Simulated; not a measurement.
Program: an electronic-structure code. Geometries: PBE0-D4/def2-TZVP. ΔE: electronic, gas phase. CCSD(T)/CBS is the MP2 limit (def2-TZVPP, def2-QZVPP) plus CCSD(T) − MP2 in def2-TZVPP, frozen cores. This one scheme is used for every species. One conformer a species, not always the lowest.

Consider the formal exchange of groups at a C–C bond: `CCC(C)(O)CC` + CH₄ → `CCC(C)(C)O` + ethane.

```csv
species,HF/def2-TZVPP energy (Eh)
`CCC(C)(O)CC`,-310.34499
CH₄,-40.21433
`CCC(C)(C)O`,-271.29912
`CC`,-79.26175
```

(1) Work out ΔE.

Largest T1 diagnostic among the species: 0.009.

Answers

(1) ΔE = (-271.29912) + (-79.26175) − (-310.34499) − (-40.21433) = -0.00155 Eh = -4.1 kJ/mol. CCSD(T)/CBS gives +8.5 kJ/mol.

In def2-TZVPP, CCSD(T) changes the Hartree–Fock value by +13.0 kJ/mol (the triples alone add +2.1 kJ/mol) and MP2 changes it by +14.7 kJ/mol. The D4 term adds +7.9 kJ/mol with B3LYP and +4.8 kJ/mol with PBE0; it sums over pairs of atoms, weighted by their polarisabilities, and B3LYP, whose exchange is more repulsive, gets the larger term.

B3LYP here is the variant with VWN-RPA as its local correlation; programs differ in this.

Wall times of runs on species here: CCSD(T)/def2-QZVPP single point (2 runs), 4.8 s to 4.8 min each. They ran on 2 threads (processor not recorded). Development build of the program.
